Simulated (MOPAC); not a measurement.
# CH3BF (SMILES C[B]F) at PM6-DH+

What is the adiabatic ionisation energy of CH3BF at PM6-DH+? 

Program for the calculation: MOPAC 23.2.5.

9 further runs of the same task are left out: 9 set aside as unsound or not needed.

### 1 The system as given

CH3BF has 6 atoms, charge 0, and is taken as a doublet. SMILES: `C[B]F`. All atoms were displaced at random from a relaxed shape. The run starts from this shape.

Bond lengths: C1–B2 1.571 Å, B2–F3 1.303 Å, C1–H4 1.079 Å, C1–H5 1.088 Å, C1–H6 1.135 Å. Angles: C1–B2–F3 123.4°, B2–C1–H4 110.0°, B2–C1–H5 112.0°, B2–C1–H6 108.2°, H4–C1–H5 110.1°, H4–C1–H6 106.3°, H5–C1–H6 110.0°.

### 2 A structure relaxation at PM6-DH+

File job.mop:

```
PM6-DH+ BONDS CYCLES=300 DISP DOUBLET GNORM=0.05 EF MULLIK THREADS=1 AUX(PRECISION=6)
CH3BF
C[B]F
C     -0.308358     0.321280    -0.164563
B      0.284028    -1.076257     0.242189
F      1.479818    -1.233332     0.735412
H     -1.219632     0.510116     0.382063
H      0.401232     1.128744     0.001843
H     -0.597301     0.279156    -1.260985
```

On the command line:

```bash
$ mopac job.mop
```

job.out:

```text
MOPAC v23.2.5
PM6-DH+ CALCULATION RESULTS
[...]
 *  GNORM      - EXIT WHEN GRADIENT NORM DROPS BELOW 0.050
[...]
           Empirical Formula: C H3 B F  =     6 atoms
      MOLECULAR POINT GROUP   :   Cs
[...]
 CYCLE:     1 TIME:   0.004 TIME LEFT:  2.00D  GRAD.:    39.168 HEAT: -51.54587
[...]
 CYCLE:    14 TIME:   0.000 TIME LEFT:  2.00D  GRAD.:     0.043 HEAT: -52.42752
[...]
     SCF FIELD WAS ACHIEVED
[...]
                              SUM =        -52.42752 KCAL/MOL = FINAL HEAT OF FORMATION
          TOTAL ENERGY            =       -689.79855 EV
          ELECTRONIC ENERGY       =      -1373.73265 EV
          CORE-CORE REPULSION     =        683.93411 EV
          COSMO AREA              =         82.76 SQUARE ANGSTROMS
          COSMO VOLUME            =         64.89 CUBIC ANGSTROMS
          GRADIENT NORM           =          0.04303          =       0.01757 PER ATOM
          IONIZATION POTENTIAL    =          7.923630 EV
          ALPHA SOMO LUMO (EV)    =         -7.924  0.565
          BETA  SOMO LUMO (EV)    =        -12.456  0.119
          NO. OF ALPHA ELECTRONS  =          9
          NO. OF BETA  ELECTRONS  =          8
          MOLECULAR WEIGHT        =         44.8431         POINT GROUP:  Cs
[...]
                             CARTESIAN COORDINATES
   1    C       -0.318674675     0.328550559    -0.180805596
   2    B        0.301124325    -1.040707963     0.242257170
   3    F        1.486613951    -1.268632940     0.745564012
   4    H       -1.230255032     0.489787716     0.398793993
   5    H        0.360108689     1.167144447    -0.028285415
   6    H       -0.595435508     0.272826669    -1.235816064
           Empirical Formula: C H3 B F  =     6 atoms
      MOLECULAR POINT GROUP   :   Cs
[...]
              NET ATOMIC CHARGES AND DIPOLE CONTRIBUTIONS
  ATOM NO.   TYPE          CHARGE      No. of ELECS.   s-Pop       p-Pop
    1          C          -0.672947        4.6729     1.10212     3.57083
    2          B           0.416197        2.5838     1.28842     1.29539
    3          F          -0.277284        7.2773     1.94455     5.33273
    4          H           0.179861        0.8201     0.82014
    5          H           0.174386        0.8256     0.82561
    6          H           0.179787        0.8202     0.82021
 DIPOLE           X         Y         Z       TOTAL
 POINT-CHG.    -1.623     0.184    -0.671     1.766
 HYBRID         0.502     0.651     0.118     0.831
 SUM           -1.121     0.834    -0.553     1.503
[...]
                    (S**2)  =    0.751832
[...]
 * JOB ENDED NORMALLY *
[...]
```

Wall time 0.06 s (1 thread of Arm Neoverse N1, shared host).

The path in brief:

```
step  energy from the first frame kept (eV)  largest force (eV/Å)
   0                                 0.0000                1.1497
   1                                -0.0289                0.2849
   2                                -0.0326                0.1508
   3                                -0.0345                0.1380
   4                                -0.0348                0.2054
   5                                -0.0359                0.1672
   6                                -0.0369                0.0880
   7                                -0.0378                0.0877
   8                                -0.0381                0.0343
   9                                -0.0382                0.0176
  10                                -0.0382                0.0108
  11                                -0.0382                0.0053
  12                                -0.0382                0.0022
  13                                -0.0382                0.0012
```

After the run. Bond lengths: C1–B2 1.561 Å, B2–F3 1.308 Å, C1–H4 1.092 Å, C1–H5 1.090 Å, C1–H6 1.092 Å. Angles: C1–B2–F3 128.1°, B2–C1–H4 108.5°, B2–C1–H5 112.9°, B2–C1–H6 108.5°, H4–C1–H5 109.4°, H4–C1–H6 108.0°, H5–C1–H6 109.4°.

### 3 The singlet cation: a geometry optimisation at PM6-DH+

File mol.mop:

```
PM6-DH+ CYCLES=300 GNORM=0.05 CHARGE=1 DISP AUX(PRECISION=9) THREADS=1
CH3BF

C     -0.318675 +1     0.328551 +1    -0.180806 +1
B      0.301124 +1    -1.040708 +1     0.242257 +1
F      1.486614 +1    -1.268633 +1     0.745564 +1
H     -1.230255 +1     0.489788 +1     0.398794 +1
H      0.360109 +1     1.167144 +1    -0.028285 +1
H     -0.595436 +1     0.272827 +1    -1.235816 +1
```

On the command line:

```bash
$ mopac mol.mop
```

mol.out:

```text
MOPAC v23.2.5
PM6-DH+ CALCULATION RESULTS
[...]
 *  GNORM      - EXIT WHEN GRADIENT NORM DROPS BELOW 0.050
[...]
           Empirical Formula: C H3 B F  =     6 atoms
      MOLECULAR POINT GROUP   :   Cs
[...]
 CYCLE:     1 TIME:   0.000 TIME LEFT:  2.00D  GRAD.:   127.338 HEAT:  127.2019
[...]
 CYCLE:    25 TIME:   0.000 TIME LEFT:  2.00D  GRAD.:     0.044 HEAT:  105.8840
[...]
     SCF FIELD WAS ACHIEVED
[...]
                              SUM =        105.88396 KCAL/MOL = FINAL HEAT OF FORMATION
          TOTAL ENERGY            =       -682.93236 EV
          ELECTRONIC ENERGY       =      -1358.67587 EV
          CORE-CORE REPULSION     =        675.74351 EV
          COSMO AREA              =         81.38 SQUARE ANGSTROMS
          COSMO VOLUME            =         63.04 CUBIC ANGSTROMS
          GRADIENT NORM           =          0.04442          =       0.01814 PER ATOM
          IONIZATION POTENTIAL    =         19.945856 EV
          HOMO LUMO ENERGIES (EV) =        -19.946 -5.490
          NO. OF FILLED LEVELS    =          8
          MOLECULAR WEIGHT        =         44.8431         POINT GROUP:  C3v
[...]
                             CARTESIAN COORDINATES
   1    C       -0.366722457     0.330675167    -0.199324353
   2    B        0.598237198    -0.679325743     0.314797571
   3    F        1.411955244    -1.531440757     0.748151038
   4    H       -1.318459183     0.356683469     0.374625317
   5    H        0.029959920     1.368714067    -0.167771151
   6    H       -0.660110261     0.154527455    -1.257032653
           Empirical Formula: C H3 B F  =     6 atoms
      MOLECULAR POINT GROUP   :   C3v
[...]
              NET ATOMIC CHARGES AND DIPOLE CONTRIBUTIONS
  ATOM NO.   TYPE          CHARGE      No. of ELECS.   s-Pop       p-Pop
    1          C          -0.733576        4.7336     1.10731     3.62627
    2          B           1.092899        1.9071     0.95848     0.94862
    3          F          -0.137377        7.1374     1.94030     5.19707
    4          H           0.259365        0.7406     0.74064
    5          H           0.259352        0.7406     0.74065
    6          H           0.259336        0.7407     0.74066
 DIPOLE           X         Y         Z       TOTAL
 POINT-CHG.    -1.810     1.896    -0.964     2.793
 HYBRID         0.221    -0.231     0.118     0.341
 SUM           -1.589     1.664    -0.846     2.452
[...]
 * JOB ENDED NORMALLY *
[...]
```

Run time: 0.06 s. Hardware: 1 thread of Arm Neoverse N1, shared host.

Steps, from the record of the run:

```
step  energy from the first frame kept (eV)  largest force (eV/Å)
   0                                 0.0000                4.0974
   1                                -0.3287                3.7106
   2                                -0.5319                2.3399
   3                                -0.5937                2.4018
   4                                -0.6949                0.8317
   5                                -0.6966                2.1346
   6                                -0.7871                0.9704
   7                                -0.8201                0.4648
   8                                -0.8499                0.3932
   9                                -0.8737                0.4321
  10                                -0.8910                0.3530
  11                                -0.9098                0.2578
  12                                -0.9197                0.2116
  13                                -0.9232                0.1057
  14                                -0.9239                0.0638
  15                                -0.9241                0.0332
  16                                -0.9242                0.0234
  17                                -0.9243                0.0193
  18                                -0.9243                0.0173
  19                                -0.9243                0.0136
  20                                -0.9244                0.0153
  21                                -0.9244                0.0164
  22                                -0.9244                0.0068
  23                                -0.9244                0.0027
  24                                -0.9244                0.0013
```

After the run. Bond lengths: C1–B2 1.488 Å, B2–F3 1.255 Å, C1–H4 1.112 Å, C1–H5 1.112 Å, C1–H6 1.112 Å. Angles: C1–B2–F3 180.0°, B2–C1–H4 113.1°, B2–C1–H5 113.1°, B2–C1–H6 113.1°, H4–C1–H5 105.6°, H4–C1–H6 105.6°, H5–C1–H6 105.6°.

### 4 Results

Level: PM6-DH+.

| quantity | value |
| --- | --- |
| run 1, PM6-DH+: total energy at the end | -25.34963 Eh |
| run 1, PM6-DH+: dipole moment | 1.50 D |
| run 1, PM6-DH+: HOMO energy (over α and β) | -7.92 eV |
| run 1, PM6-DH+: LUMO energy (over α and β) | 0.12 eV |
| run 1, PM6-DH+: dispersion energy | -0.37 kJ/mol |
| run 1, PM6-DH+: heat of formation | -52.4 kcal/mol |
| run 1, PM6-DH+: ⟨S²⟩ | 0.752 |
| singlet cation: total energy at the end | -25.09730 Eh |
| singlet cation: HOMO energy | -19.95 eV |
| singlet cation: LUMO energy | -5.49 eV |
| singlet cation: HOMO–LUMO gap | 14.46 eV |
| singlet cation: dispersion energy | -0.48 kJ/mol |
| singlet cation: heat of formation | 105.9 kcal/mol |
| adiabatic ionisation energy (to the singlet cation, no zero-point term) | 6.865 eV |

What this shows: The adiabatic ionisation energy (to the singlet cation, no zero-point term) is 6.87 eV (158 kcal/mol). The optimisation (run 1, PM6-DH+) took 13 steps and changed the energy by -0.038 eV. Mulliken charges (run 1, PM6-DH+) run from -0.86 on C1 to +0.51 on B2. The optimisation (singlet cation) took 24 steps and changed the energy by -0.924 eV.
